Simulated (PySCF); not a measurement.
# CCSD(T)/STO-6G run of BNH4 (SMILES BN)

Aim: the vertical singlet–triplet gap of BNH4 at CCSD(T)/STO-6G, from 2 runs. The job is set up through a Python script.

Program for the calculation: PySCF 2.14.0.

5 further runs of the same task are left out: 5 set aside as unsound or not needed.

### 1 The molecule

BNH4 has 6 atoms, charge 0, and is taken as a singlet. As SMILES, `BN`. Geometry: relaxed at PBE0-D4/def2-TZVP.

Bond lengths: B1–N2 1.385 Å, B1–H3 1.197 Å, B1–H4 1.197 Å, N2–H5 1.006 Å, N2–H6 1.006 Å. Angles: B1–N2–H5 123.2°, B1–N2–H6 123.2°, N2–B1–H3 119.0°, N2–B1–H4 119.0°, H5–N2–H6 113.5°, H3–B1–H4 122.0°.

### 2 The energy at CCSD(T)/STO-6G

The input, run.py:

```python
from pyscf import gto, scf, cc

molecule = gto.M(
    atom=[
    ('B', (-0.128200, -0.679600, -0.025600)),
    ('N', (0.146100, 0.677400, 0.010800)),
    ('H', (0.225800, -1.368000, 0.887500)),
    ('H', (-0.712000, -1.128700, -0.969200)),
    ('H', (-0.121600, 1.313700, -0.720800)),
    ('H', (0.632000, 1.121400, 0.771300)),
],
    max_memory=1860,
    verbose=4,
    basis='sto-6g',
    spin=0,
)

mf = scf.RHF(molecule)
mf.conv_tol = 1e-10
mf.kernel()
if not mf.converged:
    mf = mf.newton().run(mf.mo_coeff, mf.mo_occ)

mycc = cc.CCSD(mf, frozen=2)
mycc.kernel()
e_t = mycc.ccsd_t()
etot = mycc.e_tot + e_t
print('Final energy', etot)
```

The run is started by

```console
OMP_NUM_THREADS=1 python run.py
```

The program printed:

```text
PySCF version 2.14.0

[INPUT] num. atoms = 6
[INPUT] num. electrons = 16
[INPUT] charge = 0
[INPUT] spin (= nelec alpha-beta = 2S) = 0
[INPUT] symmetry False subgroup None
[INPUT] Mole.unit = angstrom
[INPUT] Symbol           X                Y                Z      unit          X                Y                Z       unit  Magmom
[INPUT]  1 B     -0.128200000000  -0.679600000000  -0.025600000000 AA   -0.242262889169  -1.284257874254  -0.048376988789 Bohr   0.0
[INPUT]  2 N      0.146100000000   0.677400000000   0.010800000000 AA    0.276088986799   1.280100476780   0.020409042145 Bohr   0.0
[INPUT]  3 H      0.225800000000  -1.368000000000   0.887500000000 AA    0.426700158927  -2.585145338405   1.677131935551 Bohr   0.0
[INPUT]  4 H     -0.712000000000  -1.128700000000  -0.969200000000 AA   -1.345485000690  -2.132933876797  -1.831522559928 Bohr   0.0
[INPUT]  5 H     -0.121600000000   1.313700000000  -0.720800000000 AA   -0.229790696747   2.482533209841  -1.362114590586 Bohr   0.0
[INPUT]  6 H      0.632000000000   1.121400000000   0.771300000000 AA    1.194306910725   2.119138876087   1.457545759877 Bohr   0.0

nuclear repulsion = 32.3160930632083
number of shells = 10
number of NR pGTOs = 84
number of NR cGTOs = 14
basis = sto-6g
ecp = {}

******** <class 'pyscf.scf.hf.RHF'> ********
method = RHF
initial guess = minao
damping factor = 0
level_shift factor = 0
DIIS = <class 'pyscf.scf.diis.CDIIS'>
diis_start_cycle = 1
diis_space = 8
diis_damp = 0
SCF conv_tol = 1e-10
SCF conv_tol_grad = None
SCF max_cycles = 50
direct_scf = True
direct_scf_tol = 1e-13
Set gradient conv threshold to 1e-05
Initial guess from minao.
init E= -81.3183141811141
  HOMO = -0.285259590842765  LUMO = 0.20832872431333  gap/eV = 13.43122
cycle= 1 E= -81.2278151766986  delta_E= 0.0905  |g|= 0.243  |ddm|= 2.64
  HOMO = -0.342139555713629  LUMO = 0.336975671696136  gap/eV = 18.47967
cycle= 2 E= -81.2493395028154  delta_E= -0.0215  |g|= 0.0701  |ddm|=  0.4
  HOMO = -0.389423454692638  LUMO = 0.33125195578339  gap/eV = 19.61058
cycle= 3 E= -81.2511736809408  delta_E= -0.00183  |g|= 0.0212  |ddm|= 0.108
  HOMO = -0.381931875760551  LUMO = 0.329839080077535  gap/eV = 19.36827
cycle= 4 E= -81.2513547722955  delta_E= -0.000181  |g|= 0.00222  |ddm|= 0.0376
  HOMO = -0.381241380136593  LUMO = 0.330671682598105  gap/eV = 19.37214
cycle= 5 E= -81.2513584859043  delta_E= -3.71e-06  |g|= 0.000753  |ddm|= 0.00507
  HOMO = -0.3813516457915  LUMO = 0.330438374959307  gap/eV = 19.36879
cycle= 6 E= -81.2513589157571  delta_E= -4.3e-07  |g|= 8.9e-05  |ddm|= 0.00221
  HOMO = -0.381340317878568  LUMO = 0.330454142556013  gap/eV = 19.36891
cycle= 7 E= -81.2513589207879  delta_E= -5.03e-09  |g|= 6.8e-06  |ddm|= 0.000234
  HOMO = -0.381340980679778  LUMO = 0.330453878308643  gap/eV = 19.36892
cycle= 8 E= -81.2513589208118  delta_E= -2.4e-11  |g|= 9.98e-07  |ddm|= 1.35e-05
  HOMO = -0.381340987826029  LUMO = 0.330453888799186  gap/eV = 19.36893
Extra cycle  E= -81.2513589208123  delta_E= -4.26e-13  |g|= 3.06e-07  |ddm|= 1.62e-06
converged SCF energy = -81.2513589208123

******** <class 'pyscf.cc.ccsd.CCSD'> ********
CC2 = 0
CCSD nocc = 6, nmo = 12
frozen orbitals 2
max_cycle = 50
direct = 0
conv_tol = 1e-07
conv_tol_normt = 1e-05
diis_space = 6
diis_start_cycle = 0
diis_start_energy_diff = 1e+09
Init t2, MP2 energy = -81.3430107340891  E_corr(MP2) -0.0916518132768672
Init E_corr(CCSD) = -0.0916518132769037
cycle = 1  E_corr(CCSD) = -0.108311035104655  dE = -0.0166592218  norm(t1,t2) = 0.0543785
cycle = 2  E_corr(CCSD) = -0.115488854611645  dE = -0.00717781951  norm(t1,t2) = 0.0218649
cycle = 3  E_corr(CCSD) = -0.120083435376103  dE = -0.00459458076  norm(t1,t2) = 0.0117346
cycle = 4  E_corr(CCSD) = -0.120342637721697  dE = -0.000259202346  norm(t1,t2) = 0.00274636
cycle = 5  E_corr(CCSD) = -0.120154968732448  dE = 0.000187668989  norm(t1,t2) = 0.00102528
cycle = 6  E_corr(CCSD) = -0.120151066702588  dE = 3.90202986e-06  norm(t1,t2) = 9.93678e-05
cycle = 7  E_corr(CCSD) = -0.120148435688778  dE = 2.63101381e-06  norm(t1,t2) = 1.85492e-05
cycle = 8  E_corr(CCSD) = -0.120148370294126  dE = 6.53946516e-08  norm(t1,t2) = 5.77139e-06
CCSD converged
E(CCSD) = -81.3715072911064  E_corr = -0.1201483702941261
CCSD(T) correction = -0.00234269971783526
Final energy -81.37384999082423
```

Wall time 0.5 s (1 thread of Intel Xeon 6975P-C (Granite Rapids), shared host); peak memory 0.1 GiB.

### 3 The triplet, same level

The input, calc.py:

```python
from pyscf import gto, scf, cc

molecule = gto.M(
    atom='''
B     -0.242263    -1.284258    -0.048377
N      0.276089     1.280100     0.020409
H      0.426700    -2.585145     1.677132
H     -1.345485    -2.132934    -1.831523
H     -0.229791     2.482533    -1.362115
H      1.194307     2.119139     1.457546
''',
    max_memory=1860,
    unit='bohr',
    spin=2,
    charge=0,
    basis='sto-6g',
    verbose=3,
)

mf = scf.UHF(molecule)
mf.conv_tol = 1e-10
mf.kernel()
if not mf.converged:
    mf = mf.newton().run(mf.mo_coeff, mf.mo_occ)

mycc = cc.CCSD(mf, frozen=2)
mycc.kernel()
e_t = mycc.ccsd_t()
e_final = mycc.e_tot + e_t
print('E(%s) = %.9f' % ('CCSD(T)', e_final))
```

The run is started by

```console
OMP_NUM_THREADS=1 python calc.py
```

The program printed:

```text
WARN: HOMO 0.208328767833082 >= LUMO -0.285259591343899

converged SCF energy = -81.0080157577371  <S^2> = 2.0215167  2S+1 = 3.0143103
E(UCCSD) = -81.10212783026422  E_corr = -0.09411207252709609
UCCSD(T) correction = -0.000459347521951559
E(CCSD(T)) = -81.102587178
```

Wall time 0.54 s (1 thread of Intel Xeon 6975P-C (Granite Rapids), shared host); peak memory 0.1 GiB.

### 4 Results

At CCSD(T)/STO-6G, 2 core orbitals frozen:

| quantity | value |
| --- | --- |
| singlet: total energy | -81.37385 Eh |
| singlet: dipole moment (Hartree–Fock density) | 1.72 D |
| singlet: HOMO energy (Hartree–Fock orbitals) | -10.38 eV |
| singlet: LUMO energy (Hartree–Fock orbitals) | 8.99 eV |
| singlet: HOMO–LUMO gap (Hartree–Fock orbitals) | 19.37 eV |
| singlet: correlation energy (2 core orbitals frozen) | -122.5 mEh |
| singlet: (T) correction | -2.34 mEh |
| singlet: T1 diagnostic | 0.021 |
| triplet: total energy | -81.10259 Eh |
| triplet: dipole moment (Hartree–Fock density) | 6.06 D |
| triplet: HOMO energy (Hartree–Fock orbitals) (highest over α and β) | -2.66 eV |
| triplet: LUMO energy (Hartree–Fock orbitals) (lowest over α and β) | 3.10 eV |
| triplet: correlation energy (2 core orbitals frozen) | -94.6 mEh |
| triplet: (T) correction | -0.46 mEh |
| triplet: ⟨S²⟩ of the reference determinant | 2.022 |
| triplet: T1 diagnostic | 0.006 |
| vertical energy of the triplet above the singlet | 7.381 eV |

At this shape the triplet lies 7.38 eV (712 kJ/mol) above the singlet. In a minimal basis such a difference can be off by several eV, whatever the method. The T1 diagnostic (singlet) of 0.021 is above the customary mark for such species, so a single reference may not serve. The triples (singlet) make up 1.9 % of the correlation energy. The triples (triplet) make up 0.5 % of the correlation energy.
